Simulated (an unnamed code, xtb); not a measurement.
Species: C3H7, net charge 0, doublet state. SMILES: C[CH]C

Atoms: C1, C2, C3, H4, H5, H6, H7, H8, H9, H10. Bonds: C1-C2, C1-C3, C1-H4, C2-H5, C2-H7, C2-H8, C3-H6, C3-H9, C3-H10.

Optimised bond lengths (Å) and angles (degrees) at several levels: GFN-FF with xtb; GFN1-xTB with xtb; GFN2-xTB with xtb; B3LYP-D3(BJ)/def2-TZVP with the unnamed code.

```
coordinate  GFN-FF  GFN1-xTB  GFN2-xTB  B3LYP-D3(BJ)/def2-TZVP
----------  ------  --------  --------  ----------------------
C1-C2        1.476     1.485     1.478              (withheld)
C1-H4        1.078     1.082     1.077              (withheld)
C2-H5        1.093     1.094     1.090              (withheld)
C2-H7        1.092     1.099     1.099              (withheld)
C2-H8        1.092     1.091     1.089              (withheld)
C2-C1-C3     122.1     122.2     121.9              (withheld)
C2-C1-H4     118.9     118.4     118.5              (withheld)
```

Q: Some entries are withheld; supply them.

A: 
- C1-C2, B3LYP-D3(BJ)/def2-TZVP: 1.485
- C1-H4, B3LYP-D3(BJ)/def2-TZVP: 1.083
- C2-H5, B3LYP-D3(BJ)/def2-TZVP: 1.091
- C2-H7, B3LYP-D3(BJ)/def2-TZVP: 1.102
- C2-H8, B3LYP-D3(BJ)/def2-TZVP: 1.096
- C2-C1-C3, B3LYP-D3(BJ)/def2-TZVP: 120.7
- C2-C1-H4, B3LYP-D3(BJ)/def2-TZVP: 119.1
